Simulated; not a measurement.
# Redistribution: C3H9N + C5H10S → C3H8S + C5H11N

Species: C3H9N (isopropylamine) `CC(C)N`, singlet; C5H10S (cyclopentanethiol) `SC1CCCC1`, singlet; C3H8S (2-propanethiol) `CC(C)S`, singlet; C5H11N (cyclopentylamine) `NC1CCCC1`, singlet. The partners trade NH2 for SH; both sit on C, so the bond types are kept.

Shapes, held fixed at every level: PBE0-D4/def2-TZVP. Flexible molecules stand in one conformer, not always the lowest. Programs: an electronic-structure code. Electronic energies: no zero-point or thermal term.

```tsv
level	kind	ΔE (kJ/mol)	less CCSD(T)/CBS estimate
SPW92/def2-TZVPP	LDA	+2.6	-1.1
BHLYP-D4/def2-TZVPP	global hybrid	+3.5	-0.2
wB97M-V/def2-TZVPP	range-separated hybrid	+3.0	-0.7
MP2/def2-TZVPP	perturbation theory	+5.0	+1.3
CCSD(T)/def2-SVP	coupled cluster or CI	+2.9	-0.8
CCSD/def2-SVP	coupled cluster or CI	+2.9	-0.8
CCSD(T)/CBS estimate	coupled cluster or CI	+3.7	0.0
```

The highest level, CCSD(T)/CBS estimate, gives ΔE = +3.7 kJ/mol; the levels span +2.6 to +5.0. That is about zero within the method's error. The column of differences is taken from that level and isn't an error. No measured value is set beside it here. The CBS estimate extrapolates MP2 from def2-TZVPP and def2-QZVPP and adds CCSD(T) − MP2 in the triple-zeta set, cores frozen.

Time and hardware: 23 of the runs behind this (inputs of 12 to 17 atoms) took 0.85 s to 3 min of wall time each (median 6.5 s), on 2 to 4 threads of AMD EPYC 7R13 or Arm Neoverse V2 (where recorded), plus one NVIDIA H100 GPU for 11 of the runs. Some hosts and some GPUs were shared, and the program was a development build.
